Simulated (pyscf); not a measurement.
H₃Si–AsH• + SiH₃• → H₃Si–SiH₂–AsH• + H•, a substitution at Si (triplet surface; H–Si broken, Si–Si formed). Optimised with ωB97X-D3(BJ)/def2-SVP in PySCF. Energies in eV from the separated reactants.

Small-basis levels: PySCF, no dispersion term, spherical d functions. AM1 to PM7: differences of heats of formation from MOPAC. Open shells are spin-unrestricted. 

| level | barrier | reaction energy |
|---|---|---|
| HF/6-31G*+LANL2DZ | (withheld) | +0.73 |
| MP2/6-31G*+LANL2DZ | (withheld) | +0.43 |
| SVWN5/6-31G*+LANL2DZ | 0.24 | +0.53 |
| PBE/6-31G*+LANL2DZ | 0.62 | +0.60 |
| B3LYP/3-21G | 0.97 | +0.82 |
| B3LYP/6-31G*+LANL2DZ | 0.95 | +0.85 |
| M06-2X/6-31G*+LANL2DZ | 0.82 | +0.69 |
| PM6 | 0.37 | +0.47 |
| PM7 | 1.65 | +1.00 |
| ωB97M-D3(BJ)/def2-TZVP | (withheld) | +0.68 |

What belongs in the gaps?


- HF/6-31G*+LANL2DZ, barrier: 1.28
- MP2/6-31G*+LANL2DZ, barrier: 0.89
- ωB97M-D3(BJ)/def2-TZVP, barrier: 0.78

Against the last row the barrier runs from -0.55 (SVWN5/6-31G*+LANL2DZ) to +0.87 eV (PM7). At SVWN5/6-31G*+LANL2DZ, PM6 this geometry lies under one side, so the entry may be no barrier of that level: it is a single point on another level's saddle. ωB97M-D3(BJ)/def2-TZVP has limits of its own. On the reactant side the descent stops at a point with a Si–Si contact (not fully relaxed, so not shown to be a minimum), 0.15 eV over the separated species and 0.39 eV under the saddle at ωB97X-D3(BJ)/def2-TZVP. What is counted as formed (Si–Si) is already present as a longer contact at that point. At ωB97X-D3(BJ) the barrier from the zero used here is 0.54 eV. The same reactants have a lower exit, to AsH [triplet] + H₃Si–SiH₃ (barrier +0.17 eV at ωB97M-D3(BJ), against +0.78 eV here). H₃Si–AsH• + SiH₃• also meet on a surface of lower spin, which isn't treated here. H₃Si–SiH₂–AsH• + H• also meet on a surface of lower spin, which isn't treated here. H₃Si–SiH₂–AsH• lies 0.35 eV over its isomer H₃Si–As•–SiH₃ (electronic energy, ωB97M-D3(BJ)). One saddle was located; it need not be the lowest between these sides. The angle at the attacked Si is 58° (front-side attack). In the def2 sets elements up to Kr have no core potential.
